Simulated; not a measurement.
C4H6F2 can be A, `C/C=C(\F)CF`, or B, `C/C(F)=C/CF`.

Calculated with an electronic-structure code (gas phase, PBE0-D4/def2-TZVP geometries, no zero-point term in ΔE). CBS: MP2 limit from def2 TZ/QZ plus the TZ coupled-cluster correction, frozen cores. Double bonds are as drawn, so ΔE can hold a change between cis and trans. Functionals use def2-TZVPP. One conformer a species, not always the lowest.

Q: Which isomer does CCSD(T)/CBS put lower? Give the gap. (Estimate.)

A: the program gave: B, by 10.1 kJ/mol.

Q: Give E(B) − E(A) in kJ/mol with LDA (SPW92), PBE0-D4, B2PLYP, PBE-D4, MP2/def2-TZVPP, ωB97M-V, r2SCAN-D4. (Estimate.)

A: the program gave: LDA (SPW92) -9.9, PBE0-D4 -9.9, B2PLYP -10.8, PBE-D4 -11.1, MP2/def2-TZVPP -10.9, ωB97M-V -9.9, r2SCAN-D4 -10.7. None reverses the order clearly.

Q: Does the order hold for the free energy at 298.15 K (harmonic terms from PBE0-D4)? (Estimate.)

A: Computed: Yes: G(B) − G(A) = -10.1 kJ/mol, for one conformer each.

Largest T1 diagnostic: 0.011.

At CCSD(T), def2-SVP lies +5.0 kJ/mol from the extrapolated value and def2-TZVPP +0.5 kJ/mol. Leaving LDA and LC-ωPBE aside and taking each functional with its dispersion term where it has one, the values, not all of them listed here, spread over 2.2 kJ/mol, from BLYP-D4 to BHLYP-D4.

Wall-clock times of runs on species here (12 atoms): LC-wPBE/def2-TZVPP single point, 2.6 s; BHLYP-D4/def2-TZVPP single point (2 runs), 3.2 to 5.5 s each; CCSD(T)/def2-SVP single point (2 runs), 11 to 17 s each; CCSD(T)/def2-TZVPP single point (2 runs), 5.3 to 8.4 min each. They ran on 4 threads of Arm Neoverse V1 (where recorded). Some hosts were shared with other jobs. The program was a development build.
